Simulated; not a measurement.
Question: Name a neutral molecule of C, F, O and H with HOMO energy (PBE0/def2-TZVPP) between -7.85 and -7.55 eV and HOMO energy (ωB97M-V/def2-TZVPP) between -10.20 and -9.90 eV (PBE0-D4/def2-TZVP geometry).

Answer: `O=CCOCF` (-7.72 eV, -10.11 eV); `OCC#CF` (-7.81 eV, -10.10 eV); `FC1COC1` (-7.61 eV, -10.03 eV); `COC1(F)C=C1` (-7.77 eV, -10.11 eV); `C=CCOCF` (-7.84 eV, -10.12 eV); `CC(C)(F)C=O` (-7.67 eV, -10.06 eV). Other molecules can fit too; these were computed, each in one conformer that needn't be the lowest.

Wall times of runs on species here: PBE0-D4/def2-TZVP vibrational analysis (2 runs), 1.8 to 3.3 min each. They ran on 2 to 4 threads of Arm Neoverse V2 or virtual AMD Turin. Shared hosts; development build.
